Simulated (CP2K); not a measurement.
**P2H2 (SMILES [H]/P=P/[H]): PM3**

Aim: the vertical electron affinity of P2H2 at PM3, from 2 runs. 

The calculation is run with CP2K 2026.2.

1 further run of the same task is left out (set aside as unsound or not needed).

### 1 The molecule

P2H2 has 4 atoms, charge 0, and is taken as a singlet. As SMILES, `[H]/P=P/[H]`. Geometry: relaxed at GFN2-xTB.

Bond lengths: P1–P2 2.016 Å, P1–H3 1.403 Å, P2–H4 1.403 Å. Angles: P1–P2–H4 94.8°, P2–P1–H3 94.8°.

### 2 A single-point energy at PM3

Contents of molecule.xyz:

```xyz
4

P     -0.024370    -1.003630     0.088350
P      0.024420     1.003540    -0.088260
H      1.037260    -1.067570     1.003320
H     -1.037310     1.067660    -1.003410
```

Contents of mol.inp:

```
&GLOBAL
   PROJECT mol
   RUN_TYPE ENERGY
   PRINT_LEVEL MEDIUM
&END GLOBAL
&FORCE_EVAL
   METHOD QUICKSTEP
   &DFT
      &QS
         METHOD PM3
         EPS_DEFAULT 1.0E-10
         &SE
            &COULOMB
               CUTOFF [angstrom] 50
               RC_RANGE [angstrom] 0
            &END COULOMB
            &EXCHANGE
               CUTOFF [angstrom] 50
               RC_RANGE [angstrom] 0
            &END EXCHANGE
         &END SE
      &END QS
      # no periodic images
      &POISSON
         PERIODIC NONE
         POISSON_SOLVER ANALYTIC
      &END POISSON
      &SCF
         SCF_GUESS ATOMIC
         EPS_SCF 1.0E-07
         MAX_SCF 80
         &DIAGONALIZATION
            ALGORITHM STANDARD
         &END DIAGONALIZATION
         &MIXING
            METHOD DIRECT_P_MIXING
            ALPHA 0.4
         &END MIXING
      &END SCF
      &PRINT
         &MOMENTS
            PERIODIC F
            REFERENCE COM
            MAX_MOMENT 1
         &END MOMENTS
         &MO ON
            ENERGIES T
            OCCUPATION_NUMBERS T
            NDIGITS 6
            &EACH
               QS_SCF 0
            &END EACH
            ADD_LAST NUMERIC
         &END MO
         &HIRSHFELD OFF
         &END HIRSHFELD
      &END PRINT
   &END DFT
   # atoms, cell and kinds
   &SUBSYS
      &CELL
         ABC 18.1 18.1 18
         PERIODIC NONE
      &END CELL
      &TOPOLOGY
         COORD_FILE_NAME molecule.xyz
         COORD_FILE_FORMAT XYZ
         &CENTER_COORDINATES
         &END CENTER_COORDINATES
      &END TOPOLOGY
   &END SUBSYS
&END FORCE_EVAL
```

Command:

```console
$ OMP_NUM_THREADS=1 cp2k.psmp -i mol.inp > mol.out 2>&1
```

Log:

```text
CP2K| version string:                                       CP2K version 2026.2
[...]
 GLOBAL| Method name                                                        CP2K
[...]
 GLOBAL| Run type                                                         ENERGY
[...]
                             - Atoms:                                          4
[...]
                             - Spherical basis functions:                     10
[...]
 Number of electrons:                                                         12
[...]
     1 P_Mix/Diag. 0.40E+00    0.0     0.94126267        -7.9897568779 -7.99E+00
[...]
    20 DIIS/Diag.  0.41E-07    0.0     0.00000008        -9.9959231386 -4.80E-14
  *** SCF run converged in    20 steps ***
  Core-core repulsion energy [eV]:                            263.70302797728738
  Core Hamiltonian energy [eV]:                              -383.58087708106996
  Two-electron integral energy [eV]:                         -304.25010484500189
  Electronic energy [eV]:                                    -535.70592950357093
  Total energy [eV]:                                         -272.00290152628355
  Atomic reference energy [eV]:                               273.13775295561078
  Heat of formation [kcal/mol]:                                26.17029774156727
[...]
 SE_DIPOLE| Moment [Debye]          0.00002917       0.00032097       0.00000763
 SE_DIPOLE| Derivative [a.u.]       0.00000000       0.00000000       0.00000000
 ENERGY| Total FORCE_EVAL ( QS ) energy [hartree]             -9.995923138644319
[...]
```

It took 0.44 s on 1 thread of Arm Neoverse N1, shared host; peak memory 0.13 GiB.

### 3 The doublet anion at the same level

molecule.xyz is that of step 2.

Contents of molecule.inp:

```
&GLOBAL
  PROJECT_NAME molecule
  RUN_TYPE ENERGY
  PRINT_LEVEL MEDIUM
&END GLOBAL

&FORCE_EVAL
  METHOD QS
  &DFT
    CHARGE -1
    MULTIPLICITY 2
    SPIN_POLARIZED T
    &QS
      METHOD PM3
      EPS_DEFAULT 1.0E-10
      &SE
        &COULOMB
          CUTOFF [angstrom] 50
          RC_RANGE [angstrom] 0
        &END COULOMB
        &EXCHANGE
          CUTOFF [angstrom] 50
          RC_RANGE [angstrom] 0
        &END EXCHANGE
      &END SE
    &END QS
    &POISSON
      PERIODIC NONE
      POISSON_SOLVER ANALYTIC
    &END POISSON
    &SCF
      SCF_GUESS ATOMIC
      EPS_SCF 1.0E-07
      MAX_SCF 150
      &DIAGONALIZATION
        ALGORITHM STANDARD
      &END DIAGONALIZATION
      &MIXING
        METHOD DIRECT_P_MIXING
        ALPHA 0.4
      &END MIXING
    &END SCF
    &PRINT
      &MOMENTS
        PERIODIC F
        REFERENCE COM
        MAX_MOMENT 1
      &END MOMENTS
      &MO ON
        ENERGIES T
        OCCUPATION_NUMBERS T
        NDIGITS 6
        &EACH
          QS_SCF 0
        &END EACH
        ADD_LAST NUMERIC
      &END MO
      &HIRSHFELD OFF
      &END HIRSHFELD
    &END PRINT
  &END DFT
  &SUBSYS
    &CELL
      ABC [angstrom] 18.1 18.1 18
      PERIODIC NONE
    &END CELL
    &TOPOLOGY
      COORD_FILE_NAME molecule.xyz
      COORD_FILE_FORMAT XYZ
      &CENTER_COORDINATES
      &END CENTER_COORDINATES
    &END TOPOLOGY
  &END SUBSYS
&END FORCE_EVAL
```

Command:

```console
$ OMP_NUM_THREADS=1 cp2k.psmp -i molecule.inp -o molecule.out
```

Log:

```text
CP2K| version string:                                       CP2K version 2026.2
[...]
 GLOBAL| Method name                                                        CP2K
[...]
 GLOBAL| Run type                                                         ENERGY
[...]
                             - Atoms:                                          4
[...]
                             - Spherical basis functions:                     10
[...]
 Number of electrons:                                                          7
[...]
     1 P_Mix/Diag. 0.40E+00    0.0     0.46881231        -8.2101174662 -8.21E+00
[...]
    19 DIIS/Diag.  0.19E-07    0.0     0.00000002       -10.0853172200 -8.53E-14
  *** SCF run converged in    19 steps ***
  Core-core repulsion energy [eV]:                            263.70302797728738
  Core Hamiltonian energy [eV]:                              -413.56247226599805
  Two-electron integral energy [eV]:                         -249.15198780110890
  Electronic energy [eV]:                                    -538.13846616655246
  Total energy [eV]:                                         -274.43543818926520
  Atomic reference energy [eV]:                               273.13775295561078
  Heat of formation [kcal/mol]:                               -29.92533477241494
[...]
 SE_DIPOLE| Moment [Debye]         -0.00011693       0.00016734      -0.00006607
 SE_DIPOLE| Derivative [a.u.]       0.00000000       0.00000000       0.00000000
 ENERGY| Total FORCE_EVAL ( QS ) energy [hartree]            -10.085317220026017
[...]
```

It took 0.45 s on 1 thread of Arm Neoverse N1, shared host; peak memory 0.13 GiB.

### 4 Results

At PM3:

| quantity | value |
| --- | --- |
| singlet P2H2: total energy | -9.99592 Eh |
| singlet P2H2: dipole moment | 0.00 D |
| singlet P2H2: HOMO energy | -8.70 eV |
| singlet P2H2: heat of formation | 26.2 kcal/mol |
| doublet anion: total energy | -10.08532 Eh |
| doublet anion: HOMO energy (highest over α and β) | -2.46 eV |
| doublet anion: heat of formation | -29.9 kcal/mol |
| vertical electron affinity (to the doublet anion) | 2.433 eV |

At fixed nuclei the extra electron is bound by 2.43 eV (235 kJ/mol). A minimal valence basis can't be trusted even for the sign of an electron affinity.
